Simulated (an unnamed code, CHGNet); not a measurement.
For chalcopyrite AgAlSe₂, the machine-learned potential CHGNet 0.3.0 (trained on PBE and PBE+U data) gives:

```
Quantity                Value
-------------------  --------
lattice constant a    6.023 Å
lattice parameter c  11.139 Å
```

What does r²SCAN (plane waves, PAW; the unnamed code) give for the same quantities?


- lattice constant a: 6.003 Å (decreases by 0.3 %)
- lattice parameter c: 10.929 Å (falls by 1.9 %)

Changes are worked out from the printed values.

Unless a cell is named, each level is at its own relaxed cell (CHGNet 0.3.0 25.26, r²SCAN 24.61 Å³/atom).

The unnamed code's density-functional and Hartree–Fock values are scalar-relativistic unless marked +SOC, with PAW data made under PBE.
